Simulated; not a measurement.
A set of cells, compared by their volume per atom.

Cell A: AlN (wurtzite, P6₃mc), 4 atoms in the cell, k-point mesh 12×12×8 on the run's own vectors.
```yaml
crystal:
  lattice:
    - [3.12976, 0.00000, 0.00000]
    - [-1.56488, 2.71045, 0.00000]
    - [0.00000, 0.00000, 5.01740]
  atoms:
    - { symbol: Al, position: [0.66667, 0.33333, 0.49924] }
    - { symbol: Al, position: [0.33333, 0.66667, 0.99924] }
    - { symbol: N, position: [0.66667, 0.33333, 0.88076] }
    - { symbol: N, position: [0.33333, 0.66667, 0.38076] }
```

Cell B: AlN (rock salt, Fm-3m), 2 atoms in the cell; this is a cell whose start was taken from, or built on, an entry of a structure database, and that this text hasn't matched to a measured one, k-point mesh 14×14×14 on the run's own vectors.
```xyz
2
Lattice="0.0000 2.0349 2.0349 2.0349 0.0000 2.0349 2.0349 2.0349 0.0000" Properties=species:S:1:pos:R:3 pbc="T T T"
Al     2.0349     2.0349     2.0349
N      0.0000     0.0000     0.0000
```

Plane-wave PAW calculations with the program, its PAW set soft_1. Each column's cells are at rest at that level. Cells are local rest points, mostly with their start's symmetry. The meshes named are those of the closing points.

Values (Å³):

```
cell    PBE  r2SCAN (own geometry)
----  -----  ---------------------
A     10.64                  10.40
B      8.43                   8.22
```

With PBE the value of A exceeds that of B by 2.21 Å³. With r2SCAN (own geometry) the value of A exceeds that of B by 2.18 Å³.
